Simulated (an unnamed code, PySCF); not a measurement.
Process, species as SMILES: CC(N)=O + 2 C (CH4) -> C=O (CH2O) [formaldehyde] + CC (C2H6) [ethane] + CN (CH5N)
Structures are relaxed separately at B3LYP-D3(BJ)/def2-TZVP in the unnamed code, one conformer each, not searched for the lowest.

Property: bond separation energy (enthalpy at 298 K, with B3LYP-D3(BJ) rigid-rotor harmonic-oscillator terms from PySCF), in kcal/mol. Valence correlation only, unless marked. Spin-orbit coupling is left out. Non-relativistic. CBS(X,Y): correlation extrapolated as X^-3; Hartree-Fock from the larger set. [CCSD(T)-MP2]/basis is that difference in the basis named.

From measured enthalpies of formation at 298 K: 41.5 kcal/mol (CC(N)=O -57.0, G2/97 table; C (CH4) -17.8, ATcT 1.112; C=O (CH2O) -26.1, ATcT 1.112; CC (C2H6) -20.0, ATcT 1.112; CN (CH5N) -5.0, ATcT 1.112). It holds spin-orbit effects, and any other conformers, which the calculations lack, and core correlation, which the frozen-core levels lack. This is an older compilation, not checked against later work.

| level | program | bond separation energy (kcal/mol) | error against measurement |
|---|---|---|---|
| HF/def2-TZVPD | PySCF | 38.8 | -2.7 |
| revPBE-D3(BJ)/def2-TZVPD | unnamed code + dftd3 | 41.5 | 0.0 |
| revPBE-D4/def2-TZVPD | unnamed code + dftd4 | 42.0 | 0.5 |
| revPBE/def2-TZVPD | unnamed code | 40.9 | -0.6 |
| B3LYP-D3(BJ)/def2-TZVPD | unnamed code + dftd3 | 41.7 | 0.2 |
| B3LYP/def2-TZVPD | unnamed code | 41.1 | -0.4 |
| PBE0-D3(BJ)/def2-TZVPD | unnamed code + dftd3 | 42.7 | 1.2 |
| HSE06-D4/def2-TZVPD | unnamed code + dftd4 | 42.8 | 1.3 |
| CAM-B3LYP-D4/def2-TZVPD | unnamed code + dftd4 | 42.4 | 0.9 |
| LC-wPBE/def2-TZVPD | unnamed code | 42.2 | 0.7 |
| wB97X/def2-TZVPD | unnamed code | 41.8 | 0.3 |
| B2PLYP-D3(BJ)/def2-TZVPD | unnamed code + dftd3 | 41.5 | 0.0 |
| MP2/6-31G | unnamed code | 45.4 | 3.9 |
| MP2/cc-pVDZ | unnamed code | 39.6 | -1.9 |
| RI-MP2/CBS(cc-pVTZ,cc-pVQZ) | unnamed code | 41.9 | 0.4 |
| SCS-MP2/STO-3G | unnamed code | 21.5 | -20.0 |
| SCS-MP2/cc-pVDZ | unnamed code | 37.2 | -4.3 |
| CCSD/6-31G | unnamed code | 42.3 | 0.8 |
| CCSD/cc-pwCVTZ | unnamed code | 38.7 | -2.8 |
| CCSD(T)/cc-pVDZ | unnamed code | 37.1 | -4.4 |
| RI-MP2/CBS(cc-pVTZ,cc-pVQZ)+[CCSD(T)-MP2]/cc-pVTZ | unnamed code | 39.8 | -1.7 |
